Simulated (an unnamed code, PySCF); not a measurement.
Gas-phase reaction (SMILES): COC=O [methyl formate] → [CH]=O + C[O]; the C-O bond at the site shown breaks (other sites are not compared here).

Each molecule is optimised on its own at B3LYP-D3(BJ)/def2-TZVP (unnamed code), one conformer each, not searched for the lowest. Cores are frozen in the correlated levels unless marked. UHF or UKS for open shells. No spin-orbit coupling. Non-relativistic. Basis-set limits of correlation are two-point, X^-3; Hartree-Fock from the larger set. The bracket is a focal-point correction in the basis named. Thermal terms are rigid-rotor harmonic-oscillator values from B3LYP-D3(BJ) frequencies (PySCF) at 298.15 K and 1 atm. 1 Eh = 627.5095 kcal/mol. Electronic entropy comes from spin alone.

```json
[
 {"species": "COC=O", "E, RI-MP2/CBS(aug-cc-pVTZ,aug-cc-pVQZ)+[CCSD(T)-MP2]/aug-cc-pVTZ (unnamed code) (Eh)": "-228.84620", "E, PBE/def2-TZVPD (unnamed code) (Eh)": "-228.90319", "H - E (Eh)": "0.06732", "G - E (Eh)": "0.03506"},
 {"species": "[CH]=O", "E, RI-MP2/CBS(aug-cc-pVTZ,aug-cc-pVQZ)+[CCSD(T)-MP2]/aug-cc-pVTZ (unnamed code) (Eh)": "-113.74046", "E, PBE/def2-TZVPD (unnamed code) (Eh)": "-113.77605", "H - E (Eh)": "0.01675", "G - E (Eh)": "-0.00871"},
 {"species": "C[O]", "E, RI-MP2/CBS(aug-cc-pVTZ,aug-cc-pVQZ)+[CCSD(T)-MP2]/aug-cc-pVTZ (unnamed code) (Eh)": "-114.93453", "E, PBE/def2-TZVPD (unnamed code) (Eh)": "-114.96311", "H - E (Eh)": "0.04008", "G - E (Eh)": "0.01316"}
]
```

Question: Work out ΔE and ΔH, ΔG, ΔS and the equilibrium constant at 298.15 K at the first level, then ΔH at the second.

Answer: 
1. ΔE = [(-113.74046) + (-114.93453)] - [(-228.84620)] = 0.17121 Eh = 107.4 kcal/mol at RI-MP2/CBS(aug-cc-pVTZ,aug-cc-pVQZ)+[CCSD(T)-MP2]/aug-cc-pVTZ.
2. The terms H - E add up to -0.01049 Eh, so ΔH = (0.17121 + (-0.01049))×627.5095 = 100.9 kcal/mol.
3. The terms G - E add up to -0.03061 Eh, so ΔG = 88.2 kcal/mol, and ΔS = (-0.01049 - (-0.03061))×627509.5/298.15 = 42.3 cal/(mol K).
4. log10 K = -ΔG/(RT ln 10) = -64.7, with RT ln 10 = 1.3642 kcal/mol.
5. With ΔH and ΔS taken as constant, ΔG changes sign near ΔH/ΔS = 2390 K, a rough figure that leaves out heat capacities.
6. At PBE/def2-TZVPD the same steps give ΔE = 102.9 and ΔH = 96.3 kcal/mol, a shift of -4.6 from the first level.
7. Tabulated enthalpies of formation (COC=O -85.5 kcal/mol, ATcT 1.112; [CH]=O 10.0 kcal/mol, G2/97 table; C[O] 4.1 kcal/mol, G2/97 table) give ΔH = 99.6, so the errors are +1.3 and -3.3 kcal/mol; the tables hold anharmonic motion, scalar relativity, spin-orbit effects, and any other conformers, which both levels lack, and core correlation, which the frozen-core level lacks. G2/97 and CRC values are older and not checked against later work.
